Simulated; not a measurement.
tert-butylamine → NH₃ + isobutene at 600 K and 1 bar (alkene loss).

Program: an electronic-structure code. Geometries: PBE0-D4/def2-TZVP. ΔE: electronic, gas phase. CCSD(T)/CBS is the MP2 limit (def2-TZVPP, def2-QZVPP) plus CCSD(T) − MP2 in def2-TZVPP, frozen cores. This one scheme is used for every species. One conformer a species, not always the lowest.

```tsv
species	CCSD(T)/CBS energy (Eh)	H − E (kJ/mol)	S (J/(mol·K))
`CC(C)(C)N`	-213.54812	458.7	432.2
NH₃	-56.50880	112.4	219.5
`C=C(C)C`	-157.01236	335.3	369.9
```

H − E and S are ideal-gas, rigid-rotor, harmonic terms from PBE0-D4/def2-TZVP, for one conformer and one mirror image of each species. 1 Eh = 2625.50 kJ/mol, R = 8.31446 J/(mol·K).

Q: By hand: ΔE, ΔH, ΔS and ΔG.

A: ΔE = (-56.50880) + (-157.01236) − (-213.54812) = 0.02696 Eh = 70.8 kJ/mol. Δ(H − E) = 112.4 + 335.3 − 458.7 = -11.0, so ΔH = 59.8 kJ/mol. ΔS = 219.5 + 369.9 − 432.2 = 157.2 J/(mol·K). ΔG = 59.8 − 600 × (157.2)/1000 = -34.5 kJ/mol.

Q: By hand: the equilibrium constant, and the temperature at which ΔG would vanish if ΔH and ΔS stayed fixed.

A: log₁₀ K = −ΔG/(RT ln 10) = 3.0. ΔG = 0 at ΔH/ΔS = 380 K.

The number of gas molecules changes by +1, which sets the sign of ΔS. A doubt of 5 kJ/mol in ΔE shifts log₁₀ K by 0.4 here. Other conformers and mirror images would add mixing entropy, several J/(mol·K) or more a flexible species. These are equilibria of isolated gas molecules and say nothing of rates. Largest T1 diagnostic: 0.010 (customary marks: 0.02 for closed shells, 0.045 for open ones).

Wall-clock times of runs on species here (4 to 16 atoms): PBE0-D4/def2-TZVPP single point (3 runs), 0.46 to 6.5 s each on 2 to 4 threads; PBE0-D4/def2-TZVP relaxation (3 runs), 2.4 to 34 s each on 2 to 4 threads; MP2/def2-QZVPP single point, 42 s on 4 threads; PBE0-D4/def2-TZVP vibrational analysis (3 runs), 7.5 s to 5.1 min each on 2 to 4 threads. They ran on AMD EPYC 7R13 or Arm Neoverse V1 (where recorded). Some hosts were shared, so the times are rough. The program was a development build.
